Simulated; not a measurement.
System: rock-salt SrTe. Method: LDA+SOC (PAW).

Numerical settings: plane-wave cutoff 520 eV, 10×10×10 k mesh, Fermi–Dirac smearing 0.01 eV, PAW data made under PBE.

The cell has the measured lattice: a = b = c = 6.640 Å, α = β = γ = 90.00°.

Q: Predict the band gap, smallest direct gap on the k points sampled and direct gap at Γ.

A: 
band gap: 1.29 eV (indirect)
smallest direct gap on the k points sampled: 2.07 eV
direct gap at Γ: 2.37 eV

Note: cell and atoms aren't relaxed at this level (pressure -1.8 GPa).

Cost on a shared machine: around 40 core-seconds (rough).
